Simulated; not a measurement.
Input file:

```yaml
crystal:
  periodic: [false, false, false]
  atoms:
    - {symbol: Ga, position_ang: [0.064561, -0.137099, 2.695339]}
    - {symbol: Ga, position_ang: [-0.100339, -0.133507, 0.430038]}
    - {symbol: O, position_ang: [-0.023665, -0.265769, -1.354718]}
    - {symbol: H, position_ang: [0.059443, 0.536375, -1.770659]}
basis:
  gaussian: {orbitals: cc-pVDZ}
magnetization: {spin_polarized: true, initial_magnetization: 3}
hamiltonian: {xc: hf}
accuracy: high
output: {forces: true, orbitals: {seedname: orbitals}}
```

```sh
$ dft run in.yaml --threads 1 --pin off --events-out ev --progress --plain --max-ram 2393MiB
```

Log:

```
1481 factors; integrals over basis functions are off by at most 4.6e-9 eV
mean field evaluation 1: about -106715.7880 eV, gradient 2.4e1 eV
mean field evaluation 2: about -106715.8042 eV, gradient 2.4e1 eV
mean field evaluation 4: about -106718.7741 eV, gradient 2.7e0 eV
mean field evaluation 8: about -106719.0051 eV, gradient 2.3e-1 eV
mean field evaluation 16: about -106719.0083 eV, gradient 1.7e-8 eV
mean field evaluation 32: about -106715.7875 eV, gradient 2.4e1 eV
mean field -106719.00833556 eV, -3921.8512195900 hartree, gradient 1.8e-8 eV, S^2 3.764567; 1 other end points of the search recorded, 0 dependent functions left out
the calculation of the forces begins
reference -106719.00833556 eV, -3921.8512195900 hartree; 37, 34 occupied and 36, 39 virtual orbitals, 1481 factors
Total energy: -106719.00833556 eV, -3921.8512195900 hartree
Atom 0 at     0.064561    -0.137099     2.695339 Å, force    -0.040092     0.038023     0.266170 eV/Å
Atom 1 at    -0.100339    -0.133507     0.430038 Å, force     0.117217    -0.229284    -0.529403 eV/Å
Atom 2 at    -0.023665    -0.265769    -1.354718 Å, force    -0.336176    -2.181631     1.767245 eV/Å
Atom 3 at     0.059443     0.536375    -1.770659 Å, force     0.259051     2.372892    -1.504011 eV/Å
Dipole moment:     0.000805     0.291566    -0.016934 e Å
```

Forces (eV/Å):
```
Ga  -0.040  0.038  0.266
Ga   0.117 -0.229 -0.529
O   -0.336 -2.182  1.767
H    0.259  2.373 -1.504
```

Ran on 1 thread of Arm Neoverse V2, shared host: 9 s wall, 0.28 GiB peak host memory.
